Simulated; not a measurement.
Rock-salt SrS was calculated with PBEsol-D3(BJ) (PAW).

Numerical settings: plane-wave cutoff 520 eV, 10×10×10 k mesh, Fermi–Dirac smearing 0.01 eV, scalar-relativistic PAW data made under PBE.

Pressure at four volumes; x = ln(V/25.627 Å³). One pressure is withheld.

| V (Å³/atom) | x | P (GPa) |
|---|---|---|
| 24.089 | -0.0619 | 4.10 |
| 25.627 | 0.0000 | 0.00 |
| 26.652 | 0.0392 | -2.09 |
| 27.164 | 0.0582 | ? |

Q: Pass a parabola P(x) through the three rows shown, estimate the bulk modulus and its pressure derivative near zero pressure, and predict the withheld pressure.

A: Slopes between the rows: (0.00 − (4.10))/(0.0000 − (-0.0619)) = -66.24 and (-2.09 − (0.00))/(0.0392 − (0.0000)) = -53.32 GPa. Their difference over the span 0.1011 is c = 12.92/0.1011 = 127.8 GPa, so P(x) = 4.10 + (-66.24)(x − (-0.0619)) + 127.8 (x − (-0.0619))(x − (0.0000)). At the middle row B = −dP/dx = −[-66.24 + 127.8 × 0.0619] = 58.3 GPa, and B′ = dB/dP = 2c/B = 4.4. At x = 0.0582 the parabola gives -2.96 GPa; the run gives -2.98 GPa. The Birch–Murnaghan fit to the energies at all volumes has B0 = 58.0 GPa and B′ = 4.3.
